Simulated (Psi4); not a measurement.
# UHF/cc-pVDZ (ints tolerance 1e-10, sweep point 5) run of CHF2S (SMILES F[C](F)S)

What is the vertical ionisation energy of CHF2S at UHF/cc-pVDZ (ints tolerance 1e-10, sweep point 5)? 

Program for the calculation: Psi4 1.11.

4 further runs of the same task are left out: 4 set aside as unsound or not needed.

**1. The structure to begin with**

CHF2S has 5 atoms, charge 0, and is taken as a doublet. SMILES: `F[C](F)S`. The shape is that of a GFN2-xTB optimisation. This is one conformer, not always the lowest.

Bond lengths: F1–C2 1.342 Å, C2–F3 1.332 Å, C2–S4 1.748 Å, S4–H5 1.336 Å. Angles: F1–C2–F3 109.5°, F1–C2–S4 117.1°, F3–C2–S4 115.6°, C2–S4–H5 93.0°.

**2. A single-point energy at UHF/cc-pVDZ (ints tolerance 1e-10, sweep point 5)**

chf2s.in

```
memory 1600 MB

molecule mol {
  0 2
  F      1.059930     0.084330     0.946710
  C      0.237900    -0.492110     0.056920
  F     -0.201370    -1.651490     0.543360
  S     -0.976730     0.526160    -0.679570
  H     -0.119740     1.533120    -0.867410
  symmetry c1
}

set globals {
  reference      uhf
  puream         true
  scf_type       direct
  ints_tolerance 1e-10
  maxiter        150
}

energy('hf/cc-pVDZ')
print_variables()
```

The run is started by

```
$ psi4 -n 1 chf2s.in chf2s.out
```

chf2s.out:

```text
[...]
  Running in c1 symmetry.
[...]
  Nuclear repulsion =  160.364331056783385
[...]
  Multiplicity = 2
[...]
  Nalpha       = 21
  Nbeta        = 20
[...]
    Number of basis functions: 65
[...]
   @DF-UHF iter   1:  -634.71927102516634   -4.42833e-01   6.11557e-03 ADIIS/DIIS
[...]
   @UHF iter  15:  -634.80625293910600   -7.53118e-09   4.32250e-07 DIIS
[...]
   @S^2 Observed:                7.611659410E-01
[...]
    Orbital Energies [Eh]
    ---------------------
    Alpha Occupied:
       1A    -91.998360     2A    -26.346385     3A    -26.341380
       4A    -11.446682     5A     -9.003326     6A     -6.686138
       7A     -6.683791     8A     -6.681348     9A     -1.701303
      10A     -1.636928    11A     -1.084520    12A     -0.914426
      13A     -0.792143    14A     -0.784626    15A     -0.758974
      16A     -0.699066    17A     -0.655442    18A     -0.613368
      19A     -0.552861    20A     -0.465229    21A     -0.367994
    Alpha Virtual:
      22A      0.139248    23A      0.205406    24A      0.302320
      25A      0.352572    26A      0.504483    27A      0.597201
[...]
  @UHF Final Energy:  -634.80625293910600
   => Energetics <=
    Nuclear Repulsion Energy =            160.3643310567833851
    One-Electron Energy =               -1198.6226188077034749
    Two-Electron Energy =                 403.4520348118141442
    Total Energy =                       -634.8062529391058888
  UHF NO Occupations:
  HONO-2 :   19  A 1.9987091
  HONO-1 :   20  A 1.9968412
[...]
 Multipole Moments:
 ------------------------------------------------------------------------------------
     Multipole            Electronic (a.u.)      Nuclear  (a.u.)        Total (a.u.)
 ------------------------------------------------------------------------------------
 L = 1.  Multiply by 2.5417464519 to convert [e a0] to [Debye]
 Dipole X            :          1.0749503           -1.0834471           -0.0084968
 Dipole Y            :         -2.1710557            2.7369921            0.5659364
 Dipole Z            :          1.7036857           -2.1656932           -0.4620075
 Magnitude           :                                                    0.7306211
[...]
```

It took 6.6 s on 1 thread of Intel Xeon 6975P-C (Granite Rapids), shared host; peak memory 0.26 GiB.

**3. The singlet cation at the same level**

input.in

```
memory 1600 mb

molecule molecule1 {
  1 1
  F      1.059930     0.084330     0.946710
  C      0.237900    -0.492110     0.056920
  F     -0.201370    -1.651490     0.543360
  S     -0.976730     0.526160    -0.679570
  H     -0.119740     1.533120    -0.867410
  symmetry c1
}

set {
  basis          cc-pVDZ
  puream         true
  scf_type       direct
  ints_tolerance 1e-10
  maxiter        60
}

result, w = energy("hf", return_wfn=True)
print_variables()
```

The run is started by

```
$ psi4 -i input.in -o input.out -n 1
```

input.out:

```text
[...]
  Running in c1 symmetry.
[...]
  Nuclear repulsion =  160.364331056783385
[...]
  Multiplicity = 1
[...]
  Nalpha       = 20
  Nbeta        = 20
[...]
    Number of basis functions: 65
[...]
   @DF-RHF iter   1:  -634.29948423095414   -2.30464e-02   8.81567e-03 ADIIS/DIIS
[...]
   @RHF iter  15:  -634.47566269779907   -1.21299e-08   4.20092e-07 DIIS
[...]
    Orbital Energies [Eh]
    ---------------------
    Doubly Occupied:
       1A    -92.307973     2A    -26.650984     3A    -26.649288
       4A    -11.826293     5A     -9.308823     6A     -6.989984
       7A     -6.987941     8A     -6.986121     9A     -1.990033
      10A     -1.924006    11A     -1.366545    12A     -1.184449
      13A     -1.076394    14A     -1.042236    15A     -1.029896
      16A     -0.954279    17A     -0.940713    18A     -0.891852
      19A     -0.808277    20A     -0.695872
[...]
  @RHF Final Energy:  -634.47566269779907
   => Energetics <=
    Nuclear Repulsion Energy =            160.3643310567833851
    One-Electron Energy =               -1186.4560082111308930
    Two-Electron Energy =                 391.6160144565485552
    Total Energy =                       -634.4756626977989526
[...]
 Multipole Moments:
 ------------------------------------------------------------------------------------
     Multipole            Electronic (a.u.)      Nuclear  (a.u.)        Total (a.u.)
 ------------------------------------------------------------------------------------
 L = 1.  Multiply by 2.5417464519 to convert [e a0] to [Debye]
 Dipole X            :          1.0025781           -1.0834471           -0.0808689
 Dipole Y            :         -1.8320688            2.7369921            0.9049234
 Dipole Z            :          1.1973309           -2.1656932           -0.9683623
 Magnitude           :                                                    1.3278372
[...]
```

Run time: 6.6 s. Hardware: 1 thread of Intel Xeon 6975P-C (Granite Rapids), shared host; peak memory 0.26 GiB.

**4. Results**

At UHF/cc-pVDZ (ints tolerance 1e-10, sweep point 5):

```
                                          quantity          value
                       doublet CHF2S: total energy  -634.80625 Eh
                      doublet CHF2S: dipole moment         1.86 D
 doublet CHF2S: HOMO energy (highest over α and β)      -10.01 eV
  doublet CHF2S: LUMO energy (lowest over α and β)        3.34 eV
                               doublet CHF2S: ⟨S²⟩          0.761
                      singlet cation: total energy  -634.47566 Eh
                       singlet cation: HOMO energy      -18.94 eV
                       singlet cation: LUMO energy       -7.36 eV
                     singlet cation: HOMO–LUMO gap       11.57 eV
vertical ionisation energy (to the singlet cation)       8.996 eV
```

In words: Removing an electron at fixed nuclei costs 9.00 eV (207 kcal/mol). Only the singlet of the ionised species was computed; a triplet could lie lower.
